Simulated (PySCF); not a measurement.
All values below come from PBE-D3(BJ)/def2-TZVP // B3LYP-D3(BJ)/def2-TZVP run with PySCF. All species are isolated molecules in the gas phase. Excitations are Tamm–Dancoff values on a coarser integration grid. The basis has no diffuse functions, so Rydberg states are missing or too high.

Reference species (SMILES): `C#C` (neutral, multiplicity 1).

* **S1 oscillator strength**: 0.000
* **S1 excitation (TDA)**: 6.99 eV
* **HOMO–LUMO gap**: 6.99 eV

Changed species: `COC#C` (X = methoxy; the reference has X = H).

Question: What does the change do to the S1 oscillator strength, S1 excitation (TDA) and HOMO–LUMO gap?

Answer: the S1 oscillator strength hardly moves; the S1 excitation (TDA) falls by 0.95 eV, to 6.04 eV; the HOMO–LUMO gap decreases by 1.07 eV, to 5.92 eV.
